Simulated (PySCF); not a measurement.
Job for PySCF: U-HF/6-31G* on LiH, a point of a bond scan (R = 4.295 Å).

```python
from pyscf import gto, scf, dft, mp
from pyscf.data.elements import chemcore

mol = gto.M(
    atom='''
    Li   -0.00000000   -0.00000000   -0.39767504
    H     0.00000000    0.00000000    3.89721539
    ''',
    basis='6-31g*',
    cart=True,
    charge=0, spin=0, verbose=3, max_memory=1800)
mf = scf.UHF(mol)
mf.conv_tol = 1e-8
mf.max_cycle = 100
mf.init_guess_breaksym = True
mf.kernel()
if not mf.converged:
    mf = mf.newton().run(mf.mo_coeff, mf.mo_occ)
for _ in range(4):
    mo, _, stable, _ = mf.stability(return_status=True)
    if stable:
        break
    mf.kernel(mf.make_rdm1(mo, mf.mo_occ))
```

### Question
What total energy does the run end on?

### Answer
-7.9301 hartree. Its determinant has ⟨S²⟩ = 0.99, a mixture of spin states.
